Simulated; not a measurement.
## Ge (P6₃/mmc, No. 194; start mp-1007760; another form than the element's usual one): properties by level of theory

| level (code) | equilibrium lattice constant a (Å) | c axis length (Å) |
|---|---|---|
| LDA | 3.959 | 6.533 |
| PBE | 4.058 | 6.693 |
| PBEsol | 3.998 | 6.594 |
| PBE-D4 | 4.011 | 6.621 |

Caveats: the relaxation could not lower the start's symmetry, so the cell can be a saddle point above a distorted one (LDA, PBE, PBEsol, PBE-D4). The program's density-functional and Hartree–Fock values are scalar-relativistic unless marked +SOC, with PAW data made under PBE.

Static lattice: no zero-point or thermal effects.

A start named mp-… is a Materials Project structure, which can be a computed phase never made.

The program is a code for electronic structure.
